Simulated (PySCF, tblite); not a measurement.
# SiNH5: deprotonation, part 2 of 3

tblite 0.8.0 and PySCF 2.14.0. Atoms count from 0. The steps go on from the part before.

## Step 14: Geometry optimisation at PBE0-D3(BJ)/ma-def2-SVP

This step treats SiNH4−, `N[SiH2-]`.

The job: settings as JSON, then the geometry in Å.

```
{"job": {"xc": "PBE0", "basis": "ma-def2-SVP", "d3": "d3bj", "grid": 1, "kind": "geom"}, "charge": -1, "multiplicity": 1}
N      1.082597    -0.044603    -0.326241
Si    -0.686334     0.047816     0.128652
H      1.617761     0.543543     0.306680
H      1.416399    -0.990935    -0.164790
H     -0.949562     1.451303    -0.362048
H     -1.235338    -0.762863    -1.021546
```

Standard output:

```text
step   0  E = -346.32425174  max force = 0.023015
step   1  E = -346.32653087  max force = 0.006910
step   2  E = -346.32684106  max force = 0.000371
step   3  E = -346.32684850  max force = 0.000094
optimisation converged
```

It took 3.9 s on 1 thread of Intel Xeon Platinum 8259CL at 2.50GHz, shared host.

Along the way:

| step | energy from step 0 (eV) | largest force component (eV/Å) |
| --- | --- | --- |
| 0 | 0.0000 | 1.1835 |
| 1 | -0.0620 | 0.3553 |
| 2 | -0.0705 | 0.0191 |
| 3 | -0.0707 | 0.0048 |

Close pairs (by a distance rule), those that changed most:

| bond | before (Å) | after (Å) | change (Å) |
| --- | --- | --- | --- |
| N0–Si1 | 1.829 | 1.880 | +0.051 |
| Si1–H4 | 1.510 | 1.554 | +0.044 |
| Si1–H5 | 1.510 | 1.554 | +0.043 |
| N0–H2 | 1.016 | 1.021 | +0.004 |
| N0–H3 | 1.016 | 1.021 | +0.004 |

The end geometry stands in the next job.

| at the end point | value |
| --- | --- |
| point group (found at 0.08 Å tolerance) | Cs |
| rotational constants (GHz, main isotopes) | 79.789, 12.025, 11.619 |

## Step 15: Harmonic vibrations (SiNH4−, N[SiH2-], multiplicity 1): PBE0-D3(BJ)/ma-def2-SVP

The job: settings as JSON, then the geometry in Å.

```
{"job": {"xc": "PBE0", "basis": "ma-def2-SVP", "d3": "d3bj", "grid": 2, "kind": "hessian"}, "charge": -1, "multiplicity": 1}
N      1.115885    -0.044930    -0.318483
Si    -0.696353     0.040984     0.173478
H      1.653405     0.512496     0.346471
H      1.442283    -1.000112    -0.167088
H     -0.995371     1.446132    -0.417993
H     -1.266596    -0.713021    -1.059409
```

Standard output:

```text
coarse grid: 5168 points
cycle   1  E = -346.2233256473  dE = -1.797e-01  |g| = 4.483e-01  |ddm| = 2.195e+00
cycle   2  E = -346.1586561809  dE =  6.467e-02  |g| = 7.130e-01  |ddm| = 2.272e+00
cycle   3  E = -346.2873273415  dE = -1.287e-01  |g| = 5.757e-02  |ddm| = 1.315e+00
cycle   4  E = -346.2884129033  dE = -1.086e-03  |g| = 1.581e-02  |ddm| = 1.483e-01
cycle   5  E = -346.2885053384  dE = -9.244e-05  |g| = 3.149e-03  |ddm| = 4.092e-02
cycle   6  E = -346.2885091637  dE = -3.825e-06  |g| = 6.664e-04  |ddm| = 9.897e-03
final grid: 44408 points
cycle   7  E = -346.3268460867  dE = -5.407e-06  |g| = 4.481e-03  |ddm| = 1.590e-02
cycle   8  E = -346.3268385863  dE =  7.500e-06  |g| = 7.253e-03  |ddm| = 1.138e-02
cycle   9  E = -346.3268507760  dE = -1.219e-05  |g| = 1.477e-04  |ddm| = 7.357e-03
cycle  10  E = -346.3268507832  dE = -7.217e-09  |g| = 5.393e-05  |ddm| = 5.749e-04
cycle  11  E = -346.3268507843  dE = -1.075e-09  |g| = 1.402e-05  |ddm| = 1.445e-04
cycle  12  E = -346.3268507844  dE = -7.049e-11  |g| = 1.989e-06  |ddm| = 3.287e-05
converged SCF energy = -346.3268507844

mode    cm-1
  1    -198.8
  2     611.9
  3     635.3
  4     671.4
  5     810.8
  6     920.2
  7     940.6
  8    1558.2
  9    1890.9
 10    1893.1
 11    3517.8
 12    3602.9
ZPE 103.189  H(298)-E 116.150  G(298)-E 38.688 kJ/mol  S 259.81 J/(mol K)
```

Wall time 20 s (1 thread of Intel Xeon Platinum 8259CL at 2.50GHz, shared host); peak memory 0.86 GiB.

Zero-point energy 103.19 kJ/mol (xTB gave 98.55). The log holds an imaginary mode, so this geometry is no minimum and the value is not that of one.

## Step 16: Relaxing the molecule at PBE0-D3(BJ)/ma-def2-SVP

This step treats SiNH4−, `N[SiH2-]`.

The job: settings as JSON, then the geometry in Å.

```
{"job": {"xc": "PBE0", "basis": "ma-def2-SVP", "d3": "d3bj", "grid": 1, "kind": "geom"}, "charge": -1, "multiplicity": 1}
N      1.116991    -0.036076    -0.315011
Si    -0.695676     0.045898     0.174855
H      1.671975     0.398418     0.438129
H      1.405596    -1.027584    -0.309914
H     -1.043705     1.409274    -0.493765
H     -1.234306    -0.794040    -1.018940
```

Standard output:

```text
step   0  E = -346.32685284  max force = 0.009472
step   1  E = -346.31946154  max force = 0.054306
step   2  E = -346.32531027  max force = 0.023964
step   3  E = -346.32687399  max force = 0.004532
step   4  E = -346.32696385  max force = 0.000857
step   5  E = -346.32699510  max force = 0.000801
step   6  E = -346.32712087  max force = 0.003468
step   7  E = -346.32736699  max force = 0.006590
step   8  E = -346.32779202  max force = 0.011466
step   9  E = -346.32885408  max force = 0.015216
step  10  E = -346.33015630  max force = 0.013033
step  11  E = -346.33128970  max force = 0.011262
step  12  E = -346.33185435  max force = 0.004268
step  13  E = -346.33209140  max force = 0.001688
step  14  E = -346.33214409  max force = 0.000906
step  15  E = -346.33215877  max force = 0.000420
optimisation converged
```

It took 15 s on 1 thread of Intel Xeon Platinum 8259CL at 2.50GHz, shared host.

The steps of the relaxation: (the energy doesn't fall at every step)

| step | energy from step 0 (eV) | largest force component (eV/Å) |
| --- | --- | --- |
| 0 | 0.0000 | 0.4871 |
| 1 | 0.2011 | 2.7925 |
| 2 | 0.0420 | 1.2323 |
| 3 | -0.0006 | 0.2330 |
| 4 | -0.0030 | 0.0441 |
| 5 | -0.0039 | 0.0412 |
| 6 | -0.0073 | 0.1783 |
| 7 | -0.0140 | 0.3389 |
| 8 | -0.0256 | 0.5896 |
| 9 | -0.0545 | 0.7824 |
| 10 | -0.0899 | 0.6702 |
| 11 | -0.1207 | 0.5791 |
| 12 | -0.1361 | 0.2195 |
| 13 | -0.1425 | 0.0868 |
| 14 | -0.1440 | 0.0466 |
| 15 | -0.1444 | 0.0216 |

Close pairs (by a distance rule), those that changed most:

| bond | before (Å) | after (Å) | change (Å) |
| --- | --- | --- | --- |
| N0–Si1 | 1.879 | 1.847 | -0.032 |
| N0–H2 | 1.032 | 1.016 | -0.016 |
| N0–H3 | 1.033 | 1.018 | -0.015 |
| Si1–H5 | 1.556 | 1.568 | +0.012 |
| Si1–H4 | 1.558 | 1.552 | -0.006 |

The final coordinates are the input of the step that follows.

| at the end point | value |
| --- | --- |
| point group (found at 0.08 Å tolerance) | C1 |
| rotational constants (GHz, main isotopes) | 81.268, 12.055, 11.910 |

## Step 17: Harmonic vibrations (SiNH₄−, N[SiH2-], multiplicity 1): PBE0-D3(BJ)/ma-def2-SVP

The job: settings as JSON, then the geometry in Å.

```
{"job": {"xc": "PBE0", "basis": "ma-def2-SVP", "d3": "d3bj", "grid": 2, "kind": "hessian"}, "charge": -1, "multiplicity": 1}
N      1.116417     0.148112    -0.039195
Si    -0.713323     0.306730     0.159107
H      1.572440    -0.193761     0.801464
H      1.460763    -0.397704    -0.826343
H     -0.997531     1.152059    -1.110798
H     -1.218047    -1.019464    -0.508782
```

Standard output:

```text
coarse grid: 5168 points
cycle   1  E = -346.2296183997  dE = -1.716e-01  |g| = 4.458e-01  |ddm| = 2.148e+00
cycle   2  E = -346.1683111032  dE =  6.131e-02  |g| = 7.025e-01  |ddm| = 1.787e+00
cycle   3  E = -346.2928260837  dE = -1.245e-01  |g| = 5.401e-02  |ddm| = 9.688e-01
cycle   4  E = -346.2937885811  dE = -9.625e-04  |g| = 1.586e-02  |ddm| = 1.464e-01
cycle   5  E = -346.2938772110  dE = -8.863e-05  |g| = 2.902e-03  |ddm| = 3.580e-02
cycle   6  E = -346.2938804186  dE = -3.208e-06  |g| = 5.225e-04  |ddm| = 7.923e-03
final grid: 44408 points
cycle   7  E = -346.3321398381  dE = -4.121e-06  |g| = 4.958e-03  |ddm| = 1.765e-02
cycle   8  E = -346.3321308588  dE =  8.979e-06  |g| = 7.991e-03  |ddm| = 1.208e-02
cycle   9  E = -346.3321455511  dE = -1.469e-05  |g| = 1.224e-04  |ddm| = 7.167e-03
cycle  10  E = -346.3321455563  dE = -5.211e-09  |g| = 5.338e-05  |ddm| = 4.212e-04
cycle  11  E = -346.3321455574  dE = -1.040e-09  |g| = 1.220e-05  |ddm| = 1.245e-04
cycle  12  E = -346.3321455574  dE = -5.326e-11  |g| = 1.935e-06  |ddm| = 2.591e-05
converged SCF energy = -346.3321455574

mode    cm-1
  1     273.7
  2     485.5
  3     655.1
  4     690.2
  5     765.2
  6     924.0
  7     962.7
  8    1543.1
  9    1814.0
 10    1903.4
 11    3551.7
 12    3655.4
ZPE 103.023  H(298)-E 115.892  G(298)-E 38.894 kJ/mol  S 258.25 J/(mol K)
```

Wall time 20 s (1 thread of Intel Xeon Platinum 8259CL at 2.50GHz, shared host); peak memory 0.86 GiB.

Zero-point energy 103.02 kJ/mol (xTB gave 98.55).

## Step 18: Single point (SiNH4−, N[SiH2-], multiplicity 1): M06-2X/ma-def2-TZVP

Geometry: PBE0-D3(BJ)/ma-def2-SVP.

The job: settings as JSON, then the geometry in Å.

```
{"job": {"kind": "sp", "xc": "M06-2X", "basis": "ma-def2-TZVP", "grid": 3}, "charge": -1, "multiplicity": 1}
N      1.116417     0.148112    -0.039195
Si    -0.713323     0.306730     0.159107
H      1.572440    -0.193761     0.801464
H      1.460763    -0.397704    -0.826343
H     -0.997531     1.152059    -1.110798
H     -1.218047    -1.019464    -0.508782
```

Standard output:

```text
coarse grid: 21424 points
cycle   1  E = -346.5787072439  dE = -1.880e-01  |g| = 4.000e-01  |ddm| = 1.618e+00
cycle   2  E = -346.5767535745  dE =  1.954e-03  |g| = 4.895e-01  |ddm| = 1.258e+00
cycle   3  E = -346.6313654061  dE = -5.461e-02  |g| = 4.464e-02  |ddm| = 5.643e-01
cycle   4  E = -346.6319085798  dE = -5.432e-04  |g| = 1.559e-02  |ddm| = 9.942e-02
cycle   5  E = -346.6319898545  dE = -8.127e-05  |g| = 3.957e-03  |ddm| = 2.946e-02
cycle   6  E = -346.6319956365  dE = -5.782e-06  |g| = 7.007e-04  |ddm| = 1.149e-02
final grid: 72320 points
cycle   7  E = -346.6318997388  dE = -3.703e-06  |g| = 8.297e-04  |ddm| = 7.800e-03
cycle   8  E = -346.6318998917  dE = -1.529e-07  |g| = 6.814e-04  |ddm| = 2.164e-03
cycle   9  E = -346.6318999877  dE = -9.602e-08  |g| = 1.965e-04  |ddm| = 6.363e-04
cycle  10  E = -346.6319000012  dE = -1.355e-08  |g| = 5.210e-05  |ddm| = 5.327e-04
cycle  11  E = -346.6319000030  dE = -1.786e-09  |g| = 1.618e-05  |ddm| = 2.714e-04
converged SCF energy = -346.6319000030
```

Wall time 4.1 s (1 thread of Intel Xeon Platinum 8259CL at 2.50GHz, shared host).

## Step 19: Single point (SiNH4 radical): M06-2X/ma-def2-TZVP

Geometry: PBE0-D3(BJ)/ma-def2-SVP, that of another charge or spin state.

Settings changed since step 18:

```diff
@@ -1,2 +1,2 @@
-{"job": {"kind": "sp", "xc": "M06-2X", "basis": "ma-def2-TZVP", "grid": 3}, "charge": -1, "multiplicity": 1}
+{"job": {"kind": "sp", "xc": "M06-2X", "basis": "ma-def2-TZVP", "grid": 3}, "charge": 0, "multiplicity": 2}
 N      1.116417     0.148112    -0.039195
```

Standard output:

```text
final grid: 72320 points
cycle   1  E = -346.5638271062  dE = -2.947e-02  |g| = 1.149e-01  |ddm| = 5.130e-01
cycle   2  E = -346.5694239359  dE = -5.597e-03  |g| = 7.080e-02  |ddm| = 2.525e-01
cycle   3  E = -346.5718866896  dE = -2.463e-03  |g| = 6.117e-03  |ddm| = 7.799e-02
cycle   4  E = -346.5719153805  dE = -2.869e-05  |g| = 4.881e-03  |ddm| = 1.006e-02
cycle   5  E = -346.5719290379  dE = -1.366e-05  |g| = 1.245e-03  |ddm| = 4.844e-03
cycle   6  E = -346.5719312091  dE = -2.171e-06  |g| = 2.918e-04  |ddm| = 3.187e-03
cycle   7  E = -346.5719314016  dE = -1.925e-07  |g| = 1.161e-04  |ddm| = 7.132e-04
cycle   8  E = -346.5719314297  dE = -2.817e-08  |g| = 3.374e-05  |ddm| = 2.728e-04
cycle   9  E = -346.5719314324  dE = -2.685e-09  |g| = 8.601e-06  |ddm| = 1.092e-04
converged SCF energy = -346.5719314324
```

Run time: 8 s. Hardware: 1 thread of Intel Xeon Platinum 8259CL at 2.50GHz, shared host.

## Step 20: Deprotonation: M06-2X/ma-def2-TZVP

This step combines the energies above: geometries from PBE0-D3(BJ)/ma-def2-SVP, zero-point and thermal terms from PBE0-D3(BJ)/ma-def2-SVP.

The job: settings as JSON, then the geometry in Å.

```
{"job": {"kind": "ac", "geom": {"xc": "PBE0", "basis": "ma-def2-SVP", "d3": "d3bj", "grid": 1}, "hess": 1, "level": {"xc": "M06-2X", "basis": "ma-def2-TZVP", "grid": 3}}, "charge": 0, "multiplicity": 1}
N      1.055517    -0.092429    -0.157502
Si    -0.666515     0.088816    -0.011519
H      1.681413     0.577487     0.274322
H      1.476179    -1.013962    -0.184520
H     -1.235557    -0.229979     1.340566
H     -1.001407     1.510654    -0.318345
H     -1.305909    -0.830285    -0.998581
```

Output (the driver's rows laid out field by field):

```text
deprotonation site by site, M06-2X/ma-def2-TZVP // PBE0-D3(BJ)/ma-def2-SVP

row 1
  formula                 H4NSi
  charge                  -1
  multiplicity            1
  smiles                  [NH-][SiH3]
  kept                    yes
  pieces                  1
  point_group             Cs
  atom                    0
  element                 N
  electronic              1610.5
  enthalpy                1577.4
  free_energy             1548.06
  share_gas               0.9949

row 2
  formula                 H4NSi
  charge                  -1
  multiplicity            1
  smiles                  N[SiH2-]
  kept                    yes
  pieces                  1
  point_group             C1
  atom                    1
  element                 Si
  electronic              1614.87
  enthalpy                1591.41
  free_energy             1561.12
  vertical_detachment_ev  1.632
  share_gas               0.005126
```

Run time: 2.4 min. Hardware: 1 thread of Intel Xeon Platinum 8259CL at 2.50GHz, shared host.

Energy needed to remove a proton (kJ/mol, gas phase, 298 K for the thermal columns):

| site | product | electronic | enthalpy | free energy |
| --- | --- | --- | --- | --- |
| N0 | [NH-][SiH3] | 1610.5 | 1577.4 | 1548.1 |
| Si1 | N[SiH2-] | 1614.9 | 1591.4 | 1561.1 |

## Step 21: Single point (SiNH5): wavefunction

Geometry: PBE0-D3(BJ)/ma-def2-SVP.

The job: settings as JSON, then the geometry in Å.

```
{"job": {"kind": "sp", "xc": "CCSD(T)", "basis": "ma-def2-TZVP", "grid": 2}, "charge": 0, "multiplicity": 1}
N      1.055517    -0.092429    -0.157502
Si    -0.666515     0.088816    -0.011519
H      1.681413     0.577487     0.274322
H      1.476179    -1.013962    -0.184520
H     -1.235557    -0.229979     1.340566
H     -1.001407     1.510654    -0.318345
H     -1.305909    -0.830285    -0.998581
```

Method: wavefunction single point, frozen core, gas phase.

Standard output:

```text
final grid: 49784 points
cycle   1  E = -346.3194627936  dE = -2.105e-01  |g| = 2.831e-01  |ddm| = 1.691e+00
cycle   2  E = -346.3447102991  dE = -2.525e-02  |g| = 9.779e-02  |ddm| = 2.814e-01
cycle   3  E = -346.3472855301  dE = -2.575e-03  |g| = 4.136e-02  |ddm| = 8.088e-02
cycle   4  E = -346.3477824264  dE = -4.969e-04  |g| = 6.308e-03  |ddm| = 3.400e-02
cycle   5  E = -346.3477995661  dE = -1.714e-05  |g| = 1.369e-03  |ddm| = 6.780e-03
cycle   6  E = -346.3478008047  dE = -1.239e-06  |g| = 3.754e-04  |ddm| = 2.165e-03
cycle   7  E = -346.3478009126  dE = -1.079e-07  |g| = 9.201e-05  |ddm| = 7.437e-04
cycle   8  E = -346.3478009199  dE = -7.359e-09  |g| = 2.155e-05  |ddm| = 2.033e-04
converged SCF energy = -346.3478009199
E(HF, exact integrals) = -346.3478298027
E(MP2) = -346.6849348007
E(CCSD) = -346.7176954602
E(CCSD(T)) = -346.7293333531
T1 diagnostic = 0.0101
```

Wall time 21 s (1 thread of Intel Xeon Platinum 8259CL at 2.50GHz, shared host); peak memory 0.87 GiB.

## Step 22: Single point (SiNH4−, [NH-][SiH3], multiplicity 1): wavefunction

Geometry: PBE0-D3(BJ)/ma-def2-SVP.

The job: settings as JSON, then the geometry in Å.

```
{"job": {"kind": "sp", "xc": "CCSD(T)", "basis": "ma-def2-TZVP", "grid": 2}, "charge": -1, "multiplicity": 1}
N      1.115279    -0.081474    -0.227184
Si    -0.544961     0.056590    -0.066714
H      1.480584    -1.018813    -0.049238
H     -1.230863    -0.238541     1.289413
H     -1.001302     1.479641    -0.340860
H     -1.492441    -0.759706    -0.978906
```

With the program's defaults for keys left out, this is: wavefunction single point, frozen core, gas phase.

Standard output:

```text
final grid: 44408 points
cycle   1  E = -345.6444527169  dE = -2.935e-01  |g| = 5.056e-01  |ddm| = 1.646e+00
cycle   2  E = -345.6825506044  dE = -3.810e-02  |g| = 4.013e-01  |ddm| = 6.970e-01
cycle   3  E = -345.7192893813  dE = -3.674e-02  |g| = 3.865e-02  |ddm| = 2.873e-01
cycle   4  E = -345.7201165157  dE = -8.271e-04  |g| = 8.036e-03  |ddm| = 7.185e-02
cycle   5  E = -345.7201701104  dE = -5.359e-05  |g| = 2.648e-03  |ddm| = 1.731e-02
cycle   6  E = -345.7201780881  dE = -7.978e-06  |g| = 1.085e-03  |ddm| = 5.617e-03
cycle   7  E = -345.7201795681  dE = -1.480e-06  |g| = 3.306e-04  |ddm| = 3.075e-03
cycle   8  E = -345.7201796862  dE = -1.182e-07  |g| = 8.501e-05  |ddm| = 9.926e-04
cycle   9  E = -345.7201796939  dE = -7.614e-09  |g| = 2.626e-05  |ddm| = 2.481e-04
converged SCF energy = -345.7201796939
E(HF, exact integrals) = -345.7202132694
E(MP2) = -346.0760585283
E(CCSD) = -346.1010341293
E(CCSD(T)) = -346.1163113145
T1 diagnostic = 0.0144
```

Run time: 17 s. Hardware: 1 thread of Intel Xeon Platinum 8259CL at 2.50GHz, shared host; peak memory 0.7 GiB.

## Step 23: Single point (SiNH4−, N[SiH2-], multiplicity 1): wavefunction

Geometry: PBE0-D3(BJ)/ma-def2-SVP.

The job: settings as JSON, then the geometry in Å.

```
{"job": {"kind": "sp", "xc": "CCSD(T)", "basis": "ma-def2-TZVP", "grid": 2}, "charge": -1, "multiplicity": 1}
N      1.116417     0.148112    -0.039195
Si    -0.713323     0.306730     0.159107
H      1.572440    -0.193761     0.801464
H      1.460763    -0.397704    -0.826343
H     -0.997531     1.152059    -1.110798
H     -1.218047    -1.019464    -0.508782
```

With the program's defaults for keys left out, this is: wavefunction single point, frozen core, gas phase.

Standard output:

```text
final grid: 44408 points
cycle   1  E = -345.6781727511  dE = -2.974e-01  |g| = 3.183e-01  |ddm| = 1.661e+00
cycle   2  E = -345.7105410695  dE = -3.237e-02  |g| = 1.631e-01  |ddm| = 6.434e-01
cycle   3  E = -345.7169163239  dE = -6.375e-03  |g| = 4.136e-02  |ddm| = 1.738e-01
cycle   4  E = -345.7177398307  dE = -8.235e-04  |g| = 1.007e-02  |ddm| = 1.053e-01
cycle   5  E = -345.7178372925  dE = -9.746e-05  |g| = 3.387e-03  |ddm| = 5.056e-02
cycle   6  E = -345.7178529805  dE = -1.569e-05  |g| = 1.136e-03  |ddm| = 2.655e-02
cycle   7  E = -345.7178556655  dE = -2.685e-06  |g| = 3.264e-04  |ddm| = 1.455e-02
cycle   8  E = -345.7178558997  dE = -2.342e-07  |g| = 7.439e-05  |ddm| = 4.961e-03
cycle   9  E = -345.7178559093  dE = -9.601e-09  |g| = 1.656e-05  |ddm| = 7.952e-04
converged SCF energy = -345.7178559093
E(HF, exact integrals) = -345.7178684683
E(MP2) = -346.0671317751
E(CCSD) = -346.0979115760
E(CCSD(T)) = -346.1120936849
T1 diagnostic = 0.0133
```

Run time: 17 s. Hardware: 1 thread of Intel Xeon Platinum 8259CL at 2.50GHz, shared host; peak memory 0.76 GiB.

## Step 24: Deprotonation: CCSD(T)/ma-def2-TZVP

This step combines the energies above: geometries from PBE0-D3(BJ)/ma-def2-SVP, zero-point and thermal terms from PBE0-D3(BJ)/ma-def2-SVP.

The job: settings as JSON, then the geometry in Å.

```
{"job": {"kind": "ac", "geom": {"xc": "PBE0", "basis": "ma-def2-SVP", "d3": "d3bj", "grid": 1}, "hess": 1, "level": {"xc": "CCSD(T)", "basis": "ma-def2-TZVP"}}, "charge": 0, "multiplicity": 1}
N      1.055517    -0.092429    -0.157502
Si    -0.666515     0.088816    -0.011519
H      1.681413     0.577487     0.274322
H      1.476179    -1.013962    -0.184520
H     -1.235557    -0.229979     1.340566
H     -1.001407     1.510654    -0.318345
H     -1.305909    -0.830285    -0.998581
```

Output (the driver's rows laid out field by field):

```text
deprotonation site by site, CCSD(T)/ma-def2-TZVP // PBE0-D3(BJ)/ma-def2-SVP

row 1
  formula                 H4NSi
  charge                  -1
  multiplicity            1
  smiles                  [NH-][SiH3]
  kept                    yes
  pieces                  1
  point_group             Cs
  atom                    0
  element                 N
  electronic              1609.49
  enthalpy                1576.39
  free_energy             1547.05
  share_gas               0.9997

row 2
  formula                 H4NSi
  charge                  -1
  multiplicity            1
  smiles                  N[SiH2-]
  kept                    yes
  pieces                  1
  point_group             C1
  atom                    1
  element                 Si
  electronic              1620.56
  enthalpy                1597.09
  free_energy             1566.81
  share_gas               0.0003452
```

Wall time 55 s (1 thread of Intel Xeon Platinum 8259CL at 2.50GHz, shared host); peak memory 0.76 GiB.

Energy needed to remove a proton (kJ/mol, gas phase, 298 K for the thermal columns):

| site | product | electronic | enthalpy | free energy |
| --- | --- | --- | --- | --- |
| N0 | [NH-][SiH3] | 1609.5 | 1576.4 | 1547.0 |
| Si1 | N[SiH2-] | 1620.6 | 1597.1 | 1566.8 |

## Step 25: Single point (SiNH₅): wavefunction

Geometry: PBE0-D3(BJ)/ma-def2-SVP.

The job: settings as JSON, then the geometry in Å.

```
{"job": {"kind": "sp", "xc": "MP2", "basis": "ma-def2-TZVP", "grid": 2}, "charge": 0, "multiplicity": 1}
N      1.055517    -0.092429    -0.157502
Si    -0.666515     0.088816    -0.011519
H      1.681413     0.577487     0.274322
H      1.476179    -1.013962    -0.184520
H     -1.235557    -0.229979     1.340566
H     -1.001407     1.510654    -0.318345
H     -1.305909    -0.830285    -0.998581
```

Level: wavefunction single point, frozen core, gas phase.

Standard output:

```text
final grid: 49784 points
cycle   1  E = -346.3194627936  dE = -2.105e-01  |g| = 2.831e-01  |ddm| = 1.691e+00
cycle   2  E = -346.3447102991  dE = -2.525e-02  |g| = 9.779e-02  |ddm| = 2.814e-01
cycle   3  E = -346.3472855301  dE = -2.575e-03  |g| = 4.136e-02  |ddm| = 8.088e-02
cycle   4  E = -346.3477824264  dE = -4.969e-04  |g| = 6.308e-03  |ddm| = 3.400e-02
cycle   5  E = -346.3477995661  dE = -1.714e-05  |g| = 1.369e-03  |ddm| = 6.780e-03
cycle   6  E = -346.3478008047  dE = -1.239e-06  |g| = 3.754e-04  |ddm| = 2.165e-03
cycle   7  E = -346.3478009126  dE = -1.079e-07  |g| = 9.201e-05  |ddm| = 7.437e-04
cycle   8  E = -346.3478009199  dE = -7.359e-09  |g| = 2.155e-05  |ddm| = 2.033e-04
converged SCF energy = -346.3478009199
E(HF, exact integrals) = -346.3478298027
E(MP2) = -346.6849348534
```

It took 2.1 s on 1 thread of Intel Xeon Platinum 8259CL at 2.50GHz, shared host.

(Part 2 of 3 ends here.)
